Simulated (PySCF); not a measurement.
# C3H7NO2: NMR shifts at several levels of theory, part 2 of 2

PySCF 2.14.0. Atoms count from 0. The steps go on from the part before.

## (6) NMR shieldings: PBE0/IGLO-III

What the job is given:

```
{"job": {"kind": "nmr", "xc": "PBE0", "basis": "IGLO-III", "pop": true}, "charge": 0, "multiplicity": 1}
C     -0.987705    -0.951638    -0.055002
C     -0.213165     0.299432    -0.421515
C      1.288032     0.090454    -0.475374
N     -0.507668     1.363635     0.610284
O     -1.022649     2.385428     0.223033
O     -0.202922     1.114290     1.753798
H     -0.660917    -1.327860     0.924629
H     -2.068816    -0.754558    -0.015924
H     -0.807654    -1.729481    -0.810609
H     -0.585425     0.736993    -1.356628
H      1.526894    -0.662036    -1.240255
H      1.658169    -0.264078     0.496973
H      1.810855     1.022270    -0.735359
```

Method: GIAO PBE0/IGLO-III NMR shielding, non-relativistic, gas phase.

Log:

```text
coarse grid: 10832 points
cycle   1  E = -323.1839115519  dE =  1.031e+00  |g| = 1.157e+00  |ddm| = 2.356e+00
cycle   2  E = -322.6822095284  dE =  5.017e-01  |g| = 2.152e+00  |ddm| = 1.243e+00
cycle   3  E = -323.4165299110  dE = -7.343e-01  |g| = 1.204e-01  |ddm| = 7.770e-01
cycle   4  E = -323.4179400108  dE = -1.410e-03  |g| = 9.494e-02  |ddm| = 1.072e-01
cycle   5  E = -323.4194140427  dE = -1.474e-03  |g| = 4.858e-02  |ddm| = 5.445e-02
cycle   6  E = -323.4198364855  dE = -4.224e-04  |g| = 8.050e-03  |ddm| = 2.213e-02
cycle   7  E = -323.4198485947  dE = -1.211e-05  |g| = 1.989e-03  |ddm| = 4.477e-03
cycle   8  E = -323.4198493822  dE = -7.875e-07  |g| = 4.264e-04  |ddm| = 1.592e-03
final grid: 104640 points
cycle   9  E = -323.4220668263  dE = -7.841e-05  |g| = 1.220e-02  |ddm| = 6.823e-02
cycle  10  E = -323.4220193353  dE =  4.749e-05  |g| = 2.050e-02  |ddm| = 1.369e-02
cycle  11  E = -323.4220930324  dE = -7.370e-05  |g| = 1.920e-03  |ddm| = 8.204e-03
cycle  12  E = -323.4220937095  dE = -6.771e-07  |g| = 4.185e-04  |ddm| = 9.196e-04
cycle  13  E = -323.4220937315  dE = -2.201e-08  |g| = 3.086e-04  |ddm| = 3.553e-04
cycle  14  E = -323.4220937479  dE = -1.641e-08  |g| = 8.795e-05  |ddm| = 1.510e-04
cycle  15  E = -323.4220937493  dE = -1.391e-09  |g| = 1.783e-05  |ddm| = 4.607e-05
cycle  16  E = -323.4220937494  dE = -6.037e-11  |g| = 3.348e-06  |ddm| = 9.419e-06
converged SCF energy = -323.4220937494

GIAO shielding tensors (ppm)
atom      isotropic    diamagn.    paramagn.     s11        s22        s33       span
  0 C      161.125     250.245     -89.121    145.871    153.043    184.460     38.590
  1 C      100.452     253.472    -153.020     69.647     71.860    159.848     90.201
  2 C      160.973     250.240     -89.268    145.769    152.553    184.597     38.828
  3 N     -171.496     315.795    -487.291   -287.794   -277.654     50.961    338.755
  4 O     -340.002     392.197    -732.199   -719.268   -419.696    118.958    838.226
  5 O     -301.641     394.823    -696.465   -665.280   -436.335    196.690    861.969
  6 H       29.630      31.265      -1.635     26.336     28.604     33.949      7.613
  7 H       29.900      29.326       0.574     25.948     27.747     36.005     10.057
  8 H       30.365      30.284       0.081     26.819     28.369     35.907      9.088
  9 H       26.763      31.151      -4.388     25.132     25.431     29.726      4.594
 10 H       30.353      30.278       0.075     26.814     28.359     35.886      9.072
 11 H       29.659      31.266      -1.607     26.343     28.665     33.969      7.626
 12 H       29.881      29.320       0.561     25.916     27.762     35.966     10.049
```

Wall time 31 s (1 thread of Arm Neoverse V1, shared host); peak memory 1.2 GiB.

In short: δ C1 83.3, C0 22.7, N3 432.0, O4 648.0, H9 4.61, H6 1.41 ppm (means over like atoms).

## (7) Shielding tensors: PBE0/pcSseg-0

Settings changed since step 6:

```diff
@@ -1,2 +1,2 @@
-{"job": {"kind": "nmr", "xc": "PBE0", "basis": "IGLO-III", "pop": true}, "charge": 0, "multiplicity": 1}
+{"job": {"kind": "nmr", "xc": "PBE0", "basis": "pcSseg-0", "pop": true}, "charge": 0, "multiplicity": 1}
 C     -0.987705    -0.951638    -0.055002
```

Level: GIAO PBE0/pcSseg-0 NMR shielding, non-relativistic, gas phase.

Log:

```text
coarse grid: 10832 points
cycle   1  E = -322.2850782544  dE =  1.097e+00  |g| = 1.125e+00  |ddm| = 3.627e+00
cycle   2  E = -321.8058348294  dE =  4.792e-01  |g| = 2.035e+00  |ddm| = 2.994e+00
cycle   3  E = -322.5391162651  dE = -7.333e-01  |g| = 9.356e-02  |ddm| = 1.862e+00
cycle   4  E = -322.5402123595  dE = -1.096e-03  |g| = 5.618e-02  |ddm| = 1.298e-01
cycle   5  E = -322.5409121167  dE = -6.998e-04  |g| = 1.683e-02  |ddm| = 6.631e-02
cycle   6  E = -322.5409552279  dE = -4.311e-05  |g| = 7.728e-03  |ddm| = 1.965e-02
cycle   7  E = -322.5409666527  dE = -1.142e-05  |g| = 1.381e-03  |ddm| = 7.289e-03
cycle   8  E = -322.5409670032  dE = -3.505e-07  |g| = 2.411e-04  |ddm| = 1.787e-03
final grid: 104640 points
cycle   9  E = -322.4882792552  dE = -1.986e-05  |g| = 6.739e-03  |ddm| = 2.449e-02
cycle  10  E = -322.4882664805  dE =  1.277e-05  |g| = 1.068e-02  |ddm| = 1.597e-02
cycle  11  E = -322.4882882467  dE = -2.177e-05  |g| = 1.798e-03  |ddm| = 1.022e-02
cycle  12  E = -322.4882888315  dE = -5.848e-07  |g| = 6.093e-04  |ddm| = 1.882e-03
cycle  13  E = -322.4882889009  dE = -6.946e-08  |g| = 1.007e-04  |ddm| = 6.002e-04
cycle  14  E = -322.4882889031  dE = -2.125e-09  |g| = 1.857e-05  |ddm| = 1.236e-04
cycle  15  E = -322.4882889031  dE = -7.765e-11  |g| = 7.040e-06  |ddm| = 3.074e-05
converged SCF energy = -322.4882889031

GIAO shielding tensors (ppm)
atom      isotropic    diamagn.    paramagn.     s11        s22        s33       span
  0 C      168.979     244.710     -75.731    152.423    161.732    192.783     40.360
  1 C      106.981     242.685    -135.704     71.365     72.474    177.106    105.741
  2 C      168.841     244.691     -75.851    152.297    161.308    192.916     40.619
  3 N     -182.118     330.392    -512.510   -325.109   -290.165     68.921    394.030
  4 O     -451.219     384.870    -836.089   -954.880   -548.104    149.328   1104.208
  5 O     -394.683     387.945    -782.628   -857.541   -552.970    226.461   1084.002
  6 H       30.563      27.404       3.159     27.223     29.574     34.891      7.668
  7 H       30.915      28.468       2.447     26.665     28.599     37.481     10.816
  8 H       31.524      28.629       2.895     27.629     29.426     37.517      9.888
  9 H       28.363      30.322      -1.959     26.954     27.256     30.880      3.926
 10 H       31.512      28.617       2.895     27.620     29.410     37.505      9.885
 11 H       30.590      27.415       3.175     27.227     29.612     34.929      7.702
 12 H       30.898      28.462       2.436     26.655     28.609     37.431     10.776
```

It took 4.9 s on 1 thread of Arm Neoverse V1, shared host; peak memory 0.46 GiB.

In short: δ C1 86.5, C0 24.6, N3 448.1, O4 760.8, H9 4.47, H6 1.83 ppm (means over like atoms).

## (8) NMR shieldings: PBE0/pcSseg-2

Settings changed since step 7:

```diff
@@ -1,2 +1,2 @@
-{"job": {"kind": "nmr", "xc": "PBE0", "basis": "pcSseg-0", "pop": true}, "charge": 0, "multiplicity": 1}
+{"job": {"kind": "nmr", "xc": "PBE0", "basis": "pcSseg-2", "pop": true}, "charge": 0, "multiplicity": 1}
 C     -0.987705    -0.951638    -0.055002
```

Method: GIAO PBE0/pcSseg-2 NMR shielding, non-relativistic, gas phase.

Log:

```text
coarse grid: 10832 points
cycle   1  E = -323.1828256383  dE =  1.020e+00  |g| = 1.151e+00  |ddm| = 2.388e+00
cycle   2  E = -322.6954970656  dE =  4.873e-01  |g| = 2.115e+00  |ddm| = 1.673e+00
cycle   3  E = -323.4138772079  dE = -7.184e-01  |g| = 1.180e-01  |ddm| = 1.136e+00
cycle   4  E = -323.4153114266  dE = -1.434e-03  |g| = 9.225e-02  |ddm| = 1.358e-01
cycle   5  E = -323.4167013979  dE = -1.390e-03  |g| = 4.794e-02  |ddm| = 7.028e-02
cycle   6  E = -323.4171195364  dE = -4.181e-04  |g| = 7.777e-03  |ddm| = 2.853e-02
cycle   7  E = -323.4171309377  dE = -1.140e-05  |g| = 1.932e-03  |ddm| = 5.842e-03
cycle   8  E = -323.4171316849  dE = -7.472e-07  |g| = 4.258e-04  |ddm| = 1.740e-03
final grid: 104640 points
cycle   9  E = -323.4162609052  dE = -7.629e-05  |g| = 1.190e-02  |ddm| = 5.469e-02
cycle  10  E = -323.4162136855  dE =  4.722e-05  |g| = 2.030e-02  |ddm| = 1.774e-02
cycle  11  E = -323.4162873160  dE = -7.363e-05  |g| = 1.757e-03  |ddm| = 1.133e-02
cycle  12  E = -323.4162879323  dE = -6.163e-07  |g| = 2.933e-04  |ddm| = 1.075e-03
cycle  13  E = -323.4162879494  dE = -1.713e-08  |g| = 1.033e-04  |ddm| = 3.801e-04
cycle  14  E = -323.4162879509  dE = -1.440e-09  |g| = 6.563e-05  |ddm| = 9.498e-05
cycle  15  E = -323.4162879516  dE = -6.996e-10  |g| = 2.320e-05  |ddm| = 4.349e-05
converged SCF energy = -323.4162879516

GIAO shielding tensors (ppm)
atom      isotropic    diamagn.    paramagn.     s11        s22        s33       span
  0 C      161.140     243.527     -82.387    145.970    153.032    184.420     38.450
  1 C      100.438     246.271    -145.833     69.311     72.046    159.957     90.646
  2 C      160.987     243.506     -82.519    145.869    152.535    184.556     38.687
  3 N     -174.414     308.305    -482.719   -291.831   -281.248     49.837    341.668
  4 O     -340.115     392.763    -732.878   -720.734   -421.192    121.581    842.315
  5 O     -301.361     396.103    -697.464   -666.764   -437.487    200.168    866.931
  6 H       29.511      30.519      -1.008     26.180     28.409     33.945      7.765
  7 H       29.781      29.151       0.630     25.784     27.574     35.986     10.202
  8 H       30.260      30.015       0.245     26.727     28.198     35.855      9.128
  9 H       26.730      31.285      -4.556     25.020     25.414     29.755      4.734
 10 H       30.248      30.000       0.248     26.721     28.189     35.834      9.113
 11 H       29.542      30.513      -0.971     26.188     28.472     33.965      7.778
 12 H       29.762      29.131       0.631     25.751     27.589     35.946     10.195
```

Wall time 41 s (1 thread of Arm Neoverse V1, shared host); peak memory 1.3 GiB.

Key values: δ C1 83.7, C0 23.1, N3 436.1, O4 648.9, H9 4.52, H6 1.39 ppm (means over like atoms).

## (9) Comparing the runs: NMR shifts

Shifts (ppm), means over like atoms, with basis size and wall time:

| run | C1 | C0 | H9 | H6 | N3 | O4 | functions | time |
| --- | --- | --- | --- | --- | --- | --- | --- | --- |
| PBE0/cc-pVDZ | 79.2 | 21.8 | 4.12 | 1.31 | 408.0 | 617.9 | 119 | 9.4 s |
| PBE0/cc-pVTZ | 80.0 | 22.0 | 4.49 | 1.38 | 423.5 | 636.2 | 278 | 31 s |
| PBE0/aug-cc-pVDZ | 78.8 | 21.3 | 4.65 | 1.47 | 401.4 | 599.7 | 201 | 19 s |
| PBE0/IGLO-III | 83.3 | 22.7 | 4.61 | 1.41 | 432.0 | 648.0 | 280 | 31 s |
| PBE0/pcSseg-0 | 86.5 | 24.6 | 4.47 | 1.83 | 448.1 | 760.8 | 68 | 4.9 s |
| PBE0/pcSseg-2 | 83.7 | 23.1 | 4.52 | 1.39 | 436.1 | 648.9 | 314 | 41 s |
| measured | 78.8 | 20.8 | 4.44 | 1.53 | – | – | – | – |

Measured: solution, not stated per compound (mostly CDCl3 or CCl4); Pretsch, Buehlmann, Badertscher, Structure Determination of Organic Compounds, 4th ed. (2009).

## (10) Summary of results

What follows sums up all 2 parts.

```
                                                              quantity                                                                   value
                                                           point group                                                                      Cs
                                  rotational constants (main isotopes)                                                    5.19, 2.93, 2.74 GHz
13C shifts against TMS (PBE0/cc-pVDZ, means over atoms taken as alike)                                                          79.2, 21.8 ppm
 1H shifts against TMS (PBE0/cc-pVDZ, means over atoms taken as alike)                                                          4.12, 1.31 ppm
                                 15N shifts against NH3 (PBE0/cc-pVDZ)                                                               408.0 ppm
17O shifts against H2O (PBE0/cc-pVDZ, means over atoms taken as alike)                                                               617.9 ppm
                              measured, and computed on the same scale  C1 δ 78.8, 79.2; C0 δ 20.8, 21.8; H9 δ 4.44, 4.12; H6 δ 1.53, 1.31 ppm
                                              range of the shift of O4                                                      599.7 to 760.8 ppm
```

**Reading.** Single values in the summary come from the first run of each kind that ended normally (PBE0/cc-pVDZ), which need not be the best level. Relaxing lowered the energy by 0.035 eV in 4 steps; the close pair that moved most is C1–N3, from 1.486 to 1.511 Å. At PBE0/cc-pVDZ: The widest tensor belongs to O4, O5: span 820 ppm, with a paramagnetic part of -673 ppm. Against the measured 1H shifts the unscaled results are off by 0.27 ppm on average (signed mean -0.27, 2 signals). Vibration, temperature and solvent are missing from the calculation, and it holds one conformer, so part of the miss against the measured shifts is not the functional's. In ppm, O4 (with its like atoms) moves most: its shift spreads over 161.1 ppm, from 599.7 (PBE0/aug-cc-pVDZ) to 760.8 (PBE0/pcSseg-0). For the 2 measured 13C shifts, PBE0/aug-cc-pVDZ misses least (0.27 ppm, 19 s) and PBE0/pcSseg-0 most (5.77 ppm, 4.9 s). For the 2 measured 1H shifts, PBE0/cc-pVTZ misses least (0.10 ppm, 31 s) and PBE0/cc-pVDZ most (0.27 ppm, 9.4 s); the quickest, PBE0/pcSseg-0, misses by 0.17 ppm in 4.9 s. One molecule ranks no method: errors cancel, and vibration and temperature are missing from all runs.
